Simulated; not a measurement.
Input for the program: R-wB97X-V/def2-TZVPPD on SiH4 (SMILES [SiH4]). Files ending in .json are basis or fitting sets from the Basis Set Exchange.

Input:
```yaml
crystal:
  periodic: [false, false, false]
  atoms:
    - {symbol: Si, position_ang: [0.01753434, -0.16762224, -0.10150452]}
    - {symbol: H, position_ang: [1.06879216, 0.87345654, -0.08739598]}
    - {symbol: H, position_ang: [-1.07625700, 0.22539958, 0.81558087]}
    - {symbol: H, position_ang: [0.58978556, -1.45799786, 0.34195421]}
    - {symbol: H, position_ang: [-0.52126322, -0.30918478, -1.47336801]}
basis:
  gaussian:
    orbitals: def2-TZVPPD.json
hamiltonian:
  xc: {name: wB97X-V}
scf: {lower_state_search: off}
```

The log:

```
WARN dft: RAYON_NUM_THREADS=1 ignored (pool sized by the plan → 1); use --threads N
Functional definition: wB97X-V
these checks for a lower state are left out or cut short: stability, starts, cluster_reference, orbital_swaps, neighbouring_geometries, increment
integrals: 0.04 GiB planned
551 factors; their error is unknown
integrals: 0.07 GiB planned
174 factors; integrals over basis functions are off by at most 1.4e-5 eV
mean field: 0.40 GiB planned
mean field evaluation 1: about -7941.2011 eV, gradient 5.9e0 eV
mean field evaluation 2: about -7941.3631 eV, gradient 1.4e0 eV
mean field evaluation 4: about -7941.3789 eV, gradient 2.7e-1 eV
mean field evaluation 8: about -7941.3837 eV, gradient 4.2e-3 eV
mean field -7941.38372524 eV, -291.8404690392 hartree, gradient 7.3e-6 eV, S^2 0.000000; 0 other end points of the search recorded, 0 dependent functions left out
reference -7941.38372351 eV, -291.8404689758 hartree; 9, 9 occupied and 107, 107 virtual orbitals, 551 factors
Total energy: -7941.38372351 eV, -291.8404689758 hartree
Checks for a lower state left out: stability, starts, cluster_reference, orbital_swaps, neighbouring_geometries, increment
```

The run converged.

Cost: very roughly 1.4 core-seconds.
